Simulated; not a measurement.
Input file for the program: R-wB97M-V/def2-TZVPPD on CH4 (SMILES C) with ghost functions, monomers drawn apart or pushed together. Files ending in .json are basis or fitting sets from the Basis Set Exchange.

Input:
```yaml
crystal:
  periodic: [false, false, false]
  atoms:
    - {symbol: C, position_ang: [-0.00543151, -0.04465795, -0.38546212]}
    - {symbol: H, position_ang: [0.10063666, 0.34509718, -1.39671866]}
    - {symbol: H, position_ang: [-0.25792949, -1.10336403, -0.43294956]}
    - {symbol: H, position_ang: [0.93168140, 0.08321853, 0.15411926]}
    - {symbol: H, position_ang: [-0.79695280, 0.49801530, 0.12965853]}
basis:
  gaussian:
    orbitals: def2-TZVPPD.json
    ghost_atoms:
      - {symbol: C, position_ang: [-0.16007351, 0.74023758, 3.07627198]}
      - {symbol: N, position_ang: [0.07480047, -0.69414909, 2.92068304]}
      - {symbol: H, position_ang: [0.22734476, 1.06566608, 4.04306106]}
      - {symbol: H, position_ang: [-1.23474482, 0.92985706, 3.07889388]}
      - {symbol: H, position_ang: [0.29110344, 1.37339807, 2.30010088]}
      - {symbol: H, position_ang: [1.06684680, -0.89833913, 2.92824344]}
      - {symbol: H, position_ang: [-0.28431745, -1.01946193, 2.03156331]}
hamiltonian:
  xc: {name: wB97M-V}
scf: {lower_state_search: off}
```

The head of its log:

```
WARN dft: RAYON_NUM_THREADS=1 ignored (pool sized by the plan → 1); use --threads N
Functional definition: wB97M-V
these checks for a lower state are left out or cut short: stability, starts, cluster_reference, orbital_swaps, neighbouring_geometries, increment
integrals: 0.18 GiB planned
1003 factors; their error is unknown
integrals: 0.21 GiB planned
363 factors; integrals over basis functions are off by at most 2.1e-5 eV
mean field: 1.64 GiB planned
mean field evaluation 1: about -1099.4746 eV, gradient 3.4e1 eV
mean field evaluation 2: about -1100.6545 eV, gradient 2.3e1 eV
```

Problem. What total energy does the run end on?

Solution. -40.4929 hartree.
